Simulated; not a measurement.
We consider 1T (CdI2-type) TiS₂, described by r²SCAN (PAW).

Numerical settings: plane-wave cutoff 560 eV, 18×18×10 k mesh (along the axes of the cell as run), Fermi–Dirac smearing 0.05 eV, no spin polarisation, scalar-relativistic PAW data made under PBE.

The cell is scaled about its equilibrium volume:

Shape and atoms are relaxed at each volume.

```tsv
V (Å³/atom)	P (GPa)	direct gap at Γ (eV)	smallest gap on the k mesh (eV)	c (Å)
19.384	1.02	0.620	0.152	5.774
19.787	0.44	0.628	0.187	5.867
20.191	0.01	0.636	0.218	5.964
20.595	-0.31	0.642	0.244	6.065
20.999	-0.51	0.646	0.264	6.173
```

The fundamental gap (0.22 eV at the equilibrium volume, on the SCF mesh) lies elsewhere than Γ–Γ.

Note: for a layered or molecular solid the relaxed cell lies over 5 % above the published volume, where the minimum can be shallow; the cell comes from a level without a dispersion term, which matters for the spacing of layers, chains or molecules; the bulk modulus comes from volumes at which shape and atoms were relaxed.
